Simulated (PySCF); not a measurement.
Donors bound to Al(Cl)3. Isolated molecules, 0 K electronic values unless said otherwise. One relaxed conformer stands for each flexible species; it need not be the lowest. Strings in code marks are SMILES.

Method: PySCF with TPSSh-D3(BJ)/def2-TZVP // PBE0-D3(BJ)/def2-SVP. All candidates: neutral, multiplicity 1. Excitations are Tamm–Dancoff values on a coarser integration grid. The basis has no diffuse functions, so Rydberg states are missing or too high.

```
Property                Value
-------------------  --------
HOMO                 -8.00 eV
S1 excitation (TDA)   6.46 eV
T1 excitation (TDA)   6.39 eV
```

### Question
Identify which member has these values.
A. `CN(C)C`
B. [Al(Cl)3(CH3CN)]
C. [Al(Cl)3(H2O)]
D. `[Cl][Al]([Cl])[Cl]`

### Answer
C, [Al(Cl)3(H2O)]. The others give `CN(C)C`: -5.36 eV, 5.83 eV, 5.67 eV; [Al(Cl)3(CH3CN)]: -7.44 eV, 5.06 eV, 5.03 eV; `[Cl][Al]([Cl])[Cl]`: -8.64 eV, 6.48 eV, 6.22 eV
